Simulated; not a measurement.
For PtS (P4₂/mmc, No. 131), PBEsol (plane waves, PAW) gives:

* **lattice parameter a**: 3.475 Å
* **lattice parameter c**: 6.068 Å

Task: What does r²SCAN-D4 (plane waves, PAW) give for the same quantities?

Result: 
- lattice constant a: 3.479 Å (goes up by 0.1 %)
- lattice parameter c: 6.108 Å (grows by 0.7 %)

Changes are worked out from the printed values.

Unless a cell is named, each level is at its own relaxed cell (PBEsol 18.32, r²SCAN-D4 18.49 Å³/atom).

Levels without +SOC leave out spin–orbit coupling, which shifts energies and cells of such heavy elements.

The program's density-functional and Hartree–Fock values are scalar-relativistic unless marked +SOC, with PAW data made under PBE.
